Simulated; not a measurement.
# C2H4FNS: harmonic frequencies at the relaxed geometry from a Python script

At which frequencies does C2H4FNS vibrate? The task is harmonic frequencies at the relaxed geometry, for C2H4FNS. SMILES: NC(=S)CF.

All numbers are computed with an electronic-structure code through its Python package. Level of theory: r2SCAN+D4/cc-pVDZ.

### Step 1. The structure

Bond lengths: N1–C2 1.330 Å, C2–S3 1.652 Å, C2–C4 1.570 Å, C4–F5 1.413 Å, N1–H6 1.012 Å, N1–H7 1.030 Å, C4–H8 1.063 Å, C4–H9 1.064 Å. Angles: N1–C2–S3 120.8°, N1–C2–C4 117.6°, S3–C2–C4 121.6°, C2–N1–H6 123.3°, C2–N1–H7 119.3°, H6–N1–H7 116.5°, C2–C4–F5 107.1°, C2–C4–H8 110.4°, C2–C4–H9 106.9°, F5–C4–H8 109.1°, F5–C4–H9 110.1°, H8–C4–H9 113.0°.

The script holds or builds the structure itself.

### Step 2. The script

File freq.py:

```python
"""Vibrations and zero-point energy of C2H4FNS."""

import argparse
import warnings

import dft as az
import numpy as np

parser = argparse.ArgumentParser(description="Vibrations and zero-point energy of C2H4FNS.")
parser.add_argument("--basis", default="cc-pVDZ", help="Gaussian basis set")
parser.add_argument("--functional", required=True, help="exchange-correlation functional")
parser.add_argument("--vdw", required=True, help="dispersion correction")
args = parser.parse_args()

GEOMETRY = """
N    -1.27840   -0.28340    0.22440
C    -0.08840    0.21790    0.54200
S     0.15640    0.95410    2.00030
C     1.07710    0.03750   -0.49410
F     0.53030   -0.60380   -1.62790
H    -1.49440   -0.66880   -0.68570
H    -2.07370   -0.13830    0.86270
H     1.84540   -0.57410   -0.08610
H     1.41430    1.01260   -0.75260
"""

warnings.simplefilter("ignore", az.DeckWarning)

system = az.Crystal.molecule()
for line in GEOMETRY.strip().splitlines():
    symbol, *xyz = line.split()
    system = system.atom(symbol, [float(v) for v in xyz])

calc = (
    system.calculation()
    .basis(gaussian=args.basis)
    .functional(args.functional, dispersion=args.vdw)
)
symbols = [site.symbol for site in system.cartesian_sites]
start = np.array([site.position_ang for site in system.cartesian_sites], dtype=float)
data = calc.relax(force_tolerance=0.003, max_steps=100).run(threads=1).report
end = np.array(data["positions_ang"])

print("final positions (A) and the move of each atom")
for symbol, xyz, old in zip(symbols, end, start):
    print(f"{symbol:2s} {xyz[0]:10.5f} {xyz[1]:10.5f} {xyz[2]:10.5f}   {np.linalg.norm(xyz - old):7.4f}")

# frequencies need a stationary point, so they are taken at the relaxed geometry
minimum = az.Crystal.molecule()
for symbol, place in zip(symbols, end):
    minimum = minimum.atom(symbol, place.tolist())
vibrating = (
    minimum.calculation()
    .basis(gaussian=args.basis)
    .functional(args.functional, dispersion=args.vdw)
    .phonons(temperatures=(100, 500, 100))
)
vib = vibrating.run(threads=1).report["vibrations"]
sums = vib["harmonic_sums"]
modes = [m["omega_inv_cm"] for m in sums["modes_at_gamma"] if m["rigid_motion"] == "no"]
print("frequencies (1/cm):", " ".join(f"{w:.0f}" for w in modes))
print("imaginary modes:", sum(w < 0 for w in modes), " zero-point energy:", round(sums["zero_point_energy_ev"], 4), "eV")
print("T (K)   F_vib (eV)   S_vib (meV/K)   C_vib (meV/K)")
for row in zip(sums["temperatures_k"], sums["vibrational_free_energy_ev"], vib["entropy_ev_per_k"], vib["heat_capacity_ev_per_k"]):
    print(f"{row[0]:6.1f} {row[1]:11.4f} {1000 * row[2]:13.4f} {1000 * row[3]:15.4f}")
```

### Step 3. Running it

Started as:

```bash
$ python freq.py --functional r2SCAN --vdw d4
```

The program printed:

```text
final positions (A) and the move of each atom
N    -1.28928   -0.25105    0.19458    0.0453
C    -0.09365    0.22293    0.56458    0.0237
S     0.25691    0.96154    2.00767    0.1011
C     0.98957    0.03585   -0.47141    0.0904
F     0.50220   -0.60359   -1.61945    0.0293
H    -1.39607   -0.68760   -0.71604    0.1046
H    -2.07448   -0.16746    0.83040    0.0435
H     1.80072   -0.57580   -0.04628    0.0599
H     1.39268    1.01888   -0.76106    0.0241
frequencies (1/cm): 99 280 372 386 471 475 665 824 968 992 1030 1225 1289 1374 1419 1446 1600 3068 3133 3531 3690
imaginary modes: 0  zero-point energy: 1.7566 eV
T (K)   F_vib (eV)   S_vib (meV/K)   C_vib (meV/K)
 100.0      1.7540        0.0766          0.1305
 200.0      1.7389        0.2345          0.3500
 300.0      1.7064        0.4153          0.5529
 400.0      1.6557        0.5999          0.7350
 500.0      1.5866        0.7809          0.8875
```

Wall time 3.9 min (1 thread of Arm Neoverse V1, shared host); peak memory 0.24 GiB.

### Step 4. The engine's runs

One row for each of the 2 runs:

```
run  kind of run  energy from run 1 (eV)  SCF cycles in all  CPU time (s)
  1   relaxation                  0.0000                 87            56
  2      phonons                  0.0000                342           180
```

### Step 5. The relaxation of run 1, step by step

The steps of the relaxation:

```
step  energy from step 1 (eV)  largest force component (eV/Å)
   1                   0.0000                          3.4516
   2                  -0.1639                          0.9989
   3                  -0.1877                          0.3626
   4                  -0.1949                          0.1471
   5                  -0.1962                          0.0685
   6                  -0.1968                          0.0522
   7                  -0.1969                          0.0055
   8                  -0.1969                          0.0021
```

Step 1 is the start.

Before: Bond lengths: N1–C2 1.330 Å, C2–S3 1.652 Å, C2–C4 1.570 Å, C4–F5 1.413 Å, N1–H6 1.012 Å, N1–H7 1.030 Å, C4–H8 1.063 Å, C4–H9 1.064 Å. Angles: N1–C2–S3 120.8°, N1–C2–C4 117.6°, S3–C2–C4 121.6°, C2–N1–H6 123.3°, C2–N1–H7 119.3°, H6–N1–H7 116.5°, C2–C4–F5 107.1°, C2–C4–H8 110.4°, C2–C4–H9 106.9°, F5–C4–H8 109.1°, F5–C4–H9 110.1°, H8–C4–H9 113.0°.

After: Bond lengths: N1–C2 1.338 Å, C2–S3 1.659 Å, C2–C4 1.511 Å, C4–F5 1.402 Å, N1–H6 1.015 Å, N1–H7 1.014 Å, C4–H8 1.101 Å, C4–H9 1.101 Å. Angles: N1–C2–S3 126.0°, N1–C2–C4 114.0°, S3–C2–C4 120.0°, C2–N1–H6 119.6°, C2–N1–H7 119.3°, H6–N1–H7 121.1°, C2–C4–F5 111.6°, C2–C4–H8 109.4°, C2–C4–H9 109.4°, F5–C4–H8 108.6°, F5–C4–H9 108.6°, H8–C4–H9 109.1°.

### Step 6. Vibrations

Frequencies (cm⁻¹; negative: imaginary): 99, 280, 372, 386, 471, 475, 665, 824, 968, 992, 1030, 1225, 1289, 1374, 1419, 1446, 1600, 3068, 3133, 3531, 3690.

### Step 7. What came out

| quantity | value |
| --- | --- |
| runs compared | 2 |
| moves of the relaxation of run 1 | 7 |
| energy gained in run 1 | 0.197 eV |
| last largest force component of run 1 | 0.0021 eV/Å |
| highest frequency | 3690 cm⁻¹ |
| imaginary modes | 0 |
| zero-point energy | 1.757 eV |

Run 1: After 7 moves the largest shift is 0.105 Å, of atom 6 (H). All frequencies are real, so the geometry is a minimum. The values are harmonic; measured fundamentals also hold anharmonic shifts, mostly downward for stretches. The frequencies are harmonic and unscaled, in a modest basis. The result belongs to the one conformer reached from this start, and soft torsions count as harmonic oscillators.
